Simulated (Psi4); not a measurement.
# AlHCl2 (SMILES [H][Al]([Cl])[Cl]), step by step

Wanted: a geometry optimisation (CAM-B3LYP/def2-SVP), then vibrational wavenumbers, then a single-point energy (CCSD(T)/def2-TZVP) of AlHCl2. 

The calculation is run with Psi4 1.11.

**1. Starting point**

The species is AlHCl2 (4 atoms), meant as a singlet with charge 0. SMILES: `[H][Al]([Cl])[Cl]`. Geometry: a GFN2-xTB relaxation, a rough one for these elements and not checked as a minimum. The run starts from this shape.

Bond lengths: Al1–Cl2 2.022 Å, Al1–Cl3 2.023 Å, Al1–H4 1.522 Å. Angles: Cl2–Al1–Cl3 124.1°, Cl2–Al1–H4 118.0°, Cl3–Al1–H4 117.9°.

**2. A geometry optimisation at CAM-B3LYP/def2-SVP (density fitting) (run 1)**

input.dat

```
memory 1600 mb

molecule {
  Al    -0.09023442    -0.15242531    -0.00079368
  Cl     3.72625646    -0.34506399     0.02698529
  Cl    -2.07053512     3.11784024    -0.02991436
  H     -1.56546802    -2.62035094     0.00374166
  units au
  symmetry c1
}

set {
  basis        def2-SVP
  geom_maxiter 60
}

result, w = opt('cam-b3lyp', return_wfn=True)
```

Launch:

```
psi4 -i input.dat -o output.dat -n 1
```

output.dat:

```text
Psi4 1.11 release

gradient() will perform analytic gradient computation.

   => Loading Basis Set <=

    Name: DEF2-SVP
    Role: ORBITAL
    Keyword: BASIS

         ---------------------------------------------------------
                                   SCF
                              RKS Reference
                        1 Threads,   1525 MiB Core
         ---------------------------------------------------------

  ==> Geometry <==

    Molecular point group: c1
    Full point group: C1

    Geometry (in Bohr), charge = 0, multiplicity = 1:

       Center              X                  Y                   Z               Mass
    ------------   -----------------  -----------------  -----------------  -----------------
         AL          -0.640504073469    -1.073593282760     0.000432436410    26.981538530000
         CL           3.175986806531    -1.266231962760     0.028211406410    34.968852682000
         CL          -2.620804773469     2.196672267240    -0.028688243590    34.968852682000
         H           -2.115737673469    -3.541518912760     0.004967776410     1.007825032230

  Running in c1 symmetry.

  Rotational constants: A =      0.75395  B =      0.07551  C =      0.06864 [cm^-1]
  Rotational constants: A =  22602.85837  B =   2263.70719  C =   2057.63253 [MHz]
  Nuclear repulsion =  168.858064394059824

  Charge       = 0
  Multiplicity = 1
  Electrons    = 48
  Nalpha       = 24
  Nbeta        = 24

  ==> Algorithm <==

  SCF Algorithm Type is DF.
  DIIS enabled.
  MOM disabled.
  Fractional occupation disabled.
  Guess Type is SAD.
  Energy threshold   = 1.00e-08
  Density threshold  = 1.00e-08
  Integral threshold = 1.00e-12

  ==> Primary Basis <==

  Basis Set: DEF2-SVP
    Blend: DEF2-SVP
    Number of shells: 27
    Number of basis functions: 59
    Number of Cartesian functions: 62
    Spherical Harmonics?: true
    Max angular momentum: 2

  ==> DFT Potential <==

   => LibXC <=

    Version 7.1.2

   => Composite Functional: CAM-B3LYP <=

    CAM-B3LYP Hyb-GGA Exchange-Correlation Functional

    Deriv               =              1
    GGA                 =           TRUE
    Meta                =          FALSE

    Exchange Hybrid     =           TRUE
    MP2 Hybrid          =          FALSE

   => Exchange Functionals <=

    0.3500         Becke 88 [omega = 0.3300]
    0.4600   Short-range recipe for B88 functional - erf [omega = 0.3300]

   => Exact (HF) Exchange <=

    0.4600            HF,LR [omega = 0.3300]
    0.1900               HF

   => Correlation Functionals <=

    0.1900   Vosko, Wilk & Nusair (VWN5)
    0.8100   Lee, Yang & Parr

   => LibXC Density Thresholds  <==

    XC_HYB_GGA_XC_CAM_B3LYP:  1.00E-14

   => Molecular Quadrature <=

    Radial Scheme          =       TREUTLER
    Pruning Scheme         =           NONE
    Nuclear Scheme         =       TREUTLER

    Blocking Scheme        =         OCTREE
    BS radius alpha        =              1
    Pruning alpha          =              1
    Radial Points          =             75
    Spherical Points       =            302
    Total Points           =          86105
    Total Blocks           =            721
    Max Points             =            256
    Max Functions          =             57
    Weights Tolerance      =       1.00E-15

   => Loading Basis Set <=

    Name: (DEF2-SVP AUX)
    Role: JKFIT
    Keyword: DF_BASIS_SCF

  ==> Integral Setup <==

  DFHelper Memory: AOs need 0.032 GiB; user supplied 1.005 GiB.
  SCF_SUBTYPE=INCORE selected. In-core MEM_DF algorithm will be used.
  Using in-core AOs.

  ==> MemDFJK: Density-Fitted J/K Matrices <==

    J tasked:                   Yes
    K tasked:                   Yes
    wK tasked:                  Yes
    Omega:                3.300E-01
    Memory [MiB]:              1029
    Algorithm:                 Core
    Schwarz Cutoff:           1E-12
    Mask sparsity (%):       2.9302
    Fitting Condition:        1E-10

   => Auxiliary Basis Set <=

  Basis Set: (DEF2-SVP AUX)
    Blend: DEF2-UNIVERSAL-JKFIT
    Number of shells: 120
    Number of basis functions: 402
    Number of Cartesian functions: 485
    Spherical Harmonics?: true
    Max angular momentum: 4

  Cached 100.0% of DFT collocation blocks in 0.112 [GiB].

  Minimum eigenvalue in the overlap matrix is 3.1384025079E-02.
  Reciprocal condition number of the overlap matrix is 8.9655418042E-03.
    Using symmetric orthogonalization.

  ==> Pre-Iterations <==

  SCF Guess: Superposition of Atomic Densities via on-the-fly atomic UHF (no occupation information).

   -------------------------
    Irrep   Nso     Nmo
   -------------------------
     A         59      59
   -------------------------
    Total      59      59
   -------------------------

  ==> Iterations <==

                           Total Energy        Delta E     RMS |[F,P]|

   @DF-RKS iter SAD: -1162.91598855079837   -1.16292e+03   0.00000e+00
   @DF-RKS iter   1: -1163.18806541565618   -2.72077e-01   4.34673e-03 ADIIS/DIIS
   @DF-RKS iter   2: -1163.20847184085483   -2.04064e-02   2.71555e-03 ADIIS/DIIS
   @DF-RKS iter   3: -1163.22021884421156   -1.17470e-02   2.93083e-04 ADIIS/DIIS
   @DF-RKS iter   4: -1163.22040200586503   -1.83162e-04   6.47427e-05 DIIS
   @DF-RKS iter   5: -1163.22041113391742   -9.12805e-06   6.39100e-06 DIIS
   @DF-RKS iter   6: -1163.22041132900222   -1.95085e-07   1.12283e-06 DIIS
   @DF-RKS iter   7: -1163.22041133253288   -3.53066e-09   2.92282e-07 DIIS
   @DF-RKS iter   8: -1163.22041133273547   -2.02590e-10   3.42803e-08 DIIS
   @DF-RKS iter   9: -1163.22041133273956   -4.09273e-12   3.84295e-09 DIIS
  Energy and wave function converged.

[... 36 lines left out ...]
    Two-Electron Energy =                 670.6177730578076535
[... 18 lines left out ...]
 Dipole X            :          0.9043727           -1.0041961           -0.0998234
[... 123 lines left out ...]
	Measures of convergence in internal coordinates in au.
[... 144 lines left out ...]
   @DF-RKS iter   0: -1163.18746408974880   -1.16319e+03   2.11942e-03
[... 4 lines left out ...]
   @DF-RKS iter   5: -1163.22395860038250   -3.77272e-08   1.39613e-06 DIIS
[... 10 lines left out ...]
    Final Occupation by Irrep:
[... 12 lines left out ...]
    DFT Exchange-Correlation Energy =     -57.7726903275125494
[... 18 lines left out ...]
 Dipole Y            :          1.4893292           -1.7407594           -0.2514302
[... 95 lines left out ...]
	   Step    Total Energy     Delta E     Max Force     RMS Force      Max Disp      RMS Disp
[... 103 lines left out ...]
   @DF-RKS iter   1: -1163.22440343775543   -1.35757e-02   1.29378e-04 ADIIS/DIIS
[... 4 lines left out ...]
   @DF-RKS iter   6: -1163.22444841719425   -3.52293e-09   8.30277e-08 DIIS
[... 15 lines left out ...]
  @DF-RKS Final Energy: -1163.22444841723404
[... 7 lines left out ...]
    Empirical Dispersion Energy =           0.0000000000000000
[... 18 lines left out ...]
 Dipole Z            :         -0.0488728            0.0119968           -0.0368760
[... 96 lines left out ...]
	  Convergence Criteria     1.00e-06 *    3.00e-04 *             o    1.20e-03 *             o
[... 102 lines left out ...]
   @DF-RKS iter   2: -1163.22147469564152   -3.01853e-04   1.39799e-04 ADIIS/DIIS
[... 4 lines left out ...]
   @DF-RKS iter   7: -1163.22152183147591   -4.24279e-10   9.05177e-08 DIIS
[... 15 lines left out ...]
  @DF-RKS Final Energy: -1163.22152183150411
[... 7 lines left out ...]
    Empirical Dispersion Energy =           0.0000000000000000
[... 18 lines left out ...]
 Dipole Z            :          0.4620272           -0.0949422            0.3670850
[... 96 lines left out ...]
	  Convergence Criteria     1.00e-06 *    3.00e-04 *             o    1.20e-03 *             o
[... 90 lines left out ...]
   @DF-RKS iter   2: -1163.22362849930801   -4.00021e-05   3.55257e-05 DIIS
[... 4 lines left out ...]
   @DF-RKS iter   7: -1163.22363285410256   -4.75211e-11   2.27452e-08 DIIS
[... 18 lines left out ...]
    Nuclear Repulsion Energy =            164.7868788418706458
[... 4 lines left out ...]
    VV10 Nonlocal Energy =                  0.0000000000000000
[... 59 lines left out ...]
    Weights Tolerance      =       1.00E-15
[... 121 lines left out ...]
    Weights Tolerance      =       1.00E-15
[... 36 lines left out ...]
   @DF-RKS iter   3: -1163.22451873930800   -3.83918e-06   1.07008e-05 DIIS
[... 4 lines left out ...]
   @DF-RKS iter   8: -1163.22451926120561   -6.82121e-13   4.20258e-09 DIIS
[... 18 lines left out ...]
    One-Electron Energy =               -1936.7609524290573972
[... 4 lines left out ...]
    Total Energy =                      -1163.2245192612058418
[... 104 lines left out ...]
	                                 ==> Convergence Check <==
[... 95 lines left out ...]
                           Total Energy        Delta E     RMS |[F,P]|
[... 5 lines left out ...]
   @DF-RKS iter   4: -1163.22453041354493   -7.34167e-09   3.40978e-07 DIIS
[... 15 lines left out ...]
  @DF-RKS Final Energy: -1163.22453041385279
[... 7 lines left out ...]
    Empirical Dispersion Energy =           0.0000000000000000
[... 18 lines left out ...]
 Dipole Z            :          0.0013221            0.0021014            0.0034235
[... 96 lines left out ...]
	  Convergence Criteria     1.00e-06 *    3.00e-04 *             o    1.20e-03 *             o
[... 102 lines left out ...]
   @DF-RKS iter   2: -1163.22453024118272   -5.88327e-08   1.94086e-06 DIIS
[... 4 lines left out ...]
  Energy and wave function converged.
[... 9 lines left out ...]
    Doubly Occupied:

       1A   -101.569413     2A   -101.569383     3A    -56.168893
       4A     -9.525627     5A     -9.525613     6A     -7.291754
       7A     -7.291753     8A     -7.287878     9A     -7.287868
[... 4 lines of this table left out ...]
      22A     -0.393494    23A     -0.386501    24A     -0.385244

    Virtual:

      25A     -0.011489    26A      0.027122    27A      0.084241
      28A      0.125139    29A      0.156064    30A      0.303061
      31A      0.319377    32A      0.331935    33A      0.418553
[... 8 lines of this table left out ...]
      58A      1.664470    59A      2.113772

    Final Occupation by Irrep:
              A
    DOCC [    24 ]
    NA   [    24 ]
    NB   [    24 ]

  @DF-RKS Final Energy: -1163.22453025049845

   => Energetics <=

    Nuclear Repulsion Energy =            164.9148074128708572
    One-Electron Energy =               -1937.0771258497445615
    Two-Electron Energy =                 666.7028040309537573
    DFT Exchange-Correlation Energy =     -57.7650158445782438
    Empirical Dispersion Energy =           0.0000000000000000
    VV10 Nonlocal Energy =                  0.0000000000000000
    Total Energy =                      -1163.2245302504982192

Computation Completed

Properties will be evaluated at   0.000000,   0.000000,   0.000000 [a0]

Properties computed using the SCF density matrix

 Multipole Moments:

 ------------------------------------------------------------------------------------
     Multipole            Electronic (a.u.)      Nuclear  (a.u.)        Total (a.u.)
 ------------------------------------------------------------------------------------

 L = 1.  Multiply by 2.5417464519 to convert [e a0] to [Debye]
 Dipole X            :          0.8435553           -1.0569047           -0.2133493
 Dipole Y            :          1.4121493           -1.7692786           -0.3571293
 Dipole Z            :         -0.0021207            0.0028332            0.0007124
 Magnitude           :                                                    0.4160046

 ------------------------------------------------------------------------------------

	total time  =          1 seconds =       0.02 minutes

         ------------------------------------------------------------
                                   SCF GRAD
         ------------------------------------------------------------

  ==> Geometry <==

    Molecular point group: c1
    Full point group: C1

    Geometry (in Bohr), charge = 0, multiplicity = 1:

       Center              X                  Y                   Z               Mass
    ------------   -----------------  -----------------  -----------------  -----------------
         AL          -0.727348584187    -1.217588152309     0.002071150685    26.981538530000
         CL           3.215107433300    -1.209891711383     0.027597423928    34.968852682000
         CL          -2.589364802553     2.257391170672    -0.029369279417    34.968852682000
         H           -2.238997792566    -3.748123444381     0.006029738676     1.007825032230

  Nuclear repulsion =  164.914807412870857

   => Molecular Quadrature <=

    Radial Scheme          =       TREUTLER
    Pruning Scheme         =           NONE
    Nuclear Scheme         =       TREUTLER

    Blocking Scheme        =         OCTREE
    BS radius alpha        =              1
    Pruning alpha          =              1
    Radial Points          =             75
    Spherical Points       =            302
    Total Points           =          86119
    Total Blocks           =            723
    Max Points             =            256
    Max Functions          =             57
    Weights Tolerance      =       1.00E-15

  -Total Gradient:
     Atom            X                  Y                   Z
    ------   -----------------  -----------------  -----------------
       1       -0.000081509115    -0.000132864820     0.000005830023
       2        0.000030158229    -0.000065132610    -0.000001134149
       3       -0.000070640959    -0.000006258386    -0.000002115979
       4       -0.000020067795    -0.000033523996    -0.000002237711

	total time  =          0 seconds =       0.00 minutes

    			-----------------------------------------

    			 OPTKING 3.0: for geometry optimizations

    			        with contributions from

    			-----------------------------------------

	                            ===> Fragment 1 <==

	 Z (Atomic Numbers)          Masses                          Geom
	      13.000000            26.981539         -0.72734858 -1.21758815  0.00207115
	      17.000000            34.968853          3.21510743 -1.20989171  0.02759742
	      17.000000            34.968853         -2.58936480  2.25739117 -0.02936928
	       1.000000             1.007825         -2.23899779 -3.74812344  0.00602974

	 - Coordinate -           - BOHR/RAD -       - ANG/DEG -
	 R(1,2)           =         3.942546           2.086306
	 R(1,3)           =         3.942534           2.086299
	 R(1,4)           =         2.947661           1.559835
[... 5 lines of this table left out ...]
	 O(4,1,2,3)       =        -0.000115          -0.006584

	        --- Internal Coordinate Step in ANG or DEG, aJ/ANG or AJ/DEG ---
	-------------------------------------------------------------------------------
	           Coordinate      Previous         Force          Change          New
	           ----------      --------        ------          ------        ------
	               R(1,2)       2.08631       -0.00054       -0.00017       2.08614
	               R(1,3)       2.08630       -0.00052       -0.00017       2.08613
	               R(1,4)       1.55984        0.00025        0.00010       1.55993
[... 5 lines of this table left out ...]
	           O(4,1,2,3)      -0.00658        0.00000        0.00808       0.00150
	-------------------------------------------------------------------------------

	                                 ==> Convergence Check <==

	Measures of convergence in internal coordinates in au.

	Criteria marked as inactive (o), active & met (*), and active & unmet ( ).

	----------------------------------------------------------------------------------------------
	   Step    Total Energy     Delta E     Max Force     RMS Force      Max Disp      RMS Disp
	----------------------------------------------------------------------------------------------
	  Convergence Criteria     1.00e-06 *    3.00e-04 *             o    1.20e-03 *             o
	----------------------------------------------------------------------------------------------
	     8   -1163.22453025    1.63e-07 *    6.57e-05 *    3.27e-05 o    3.21e-04 *    1.91e-04 o  ~
	----------------------------------------------------------------------------------------------

Next Geometry in Ang
	Fragment 1 (Ang)

	   Al  -0.3848927956  -0.6443160124   0.0010291337
	   Cl   1.7011941610  -0.6400969759   0.0146218152
	   Cl  -1.3700219722   1.1944871758  -0.0155199700
	    H  -1.1848735548  -1.9835027572   0.0032182016

    Final optimized geometry and variables:
    Molecular point group: c1
    Full point group: C1

    Geometry (in Bohr), charge = 0, multiplicity = 1:

    AL          -0.727348584187    -1.217588152309     0.002071150685
    CL           3.215107433300    -1.209891711383     0.027597423928
    CL          -2.589364802553     2.257391170672    -0.029369279417
    H           -2.238997792566    -3.748123444381     0.006029738676

    Psi4 run time: 0:00:14.96

[set-up sections that repeat, and orbital energies of the middle runs, are left out above]
```

On the terminal:

```text
Optimizer: Optimization complete!
```

Run time: 16 s. Hardware: 1 thread of Intel Xeon 6975P-C (Granite Rapids), shared host; peak memory 0.39 GiB.

Step by step:

```
step  energy from the first frame kept (eV)  largest force (eV/Å)
   0                                 0.0000                1.3639
   1                                -0.0965                0.6102
   2                                -0.1099                0.1678
   3                                -0.0302                0.8525
   4                                -0.0877                0.4464
   5                                -0.1118                0.0465
   6                                -0.1121                0.0156
   7                                -0.1121                0.0080
```

After the run. Bond lengths: Al1–Cl2 2.086 Å, Al1–Cl3 2.086 Å, Al1–H4 1.560 Å. Angles: Cl2–Al1–Cl3 118.1°, Cl2–Al1–H4 121.0°, Cl3–Al1–H4 121.0°.

(Part 1 of 2 ends here.)
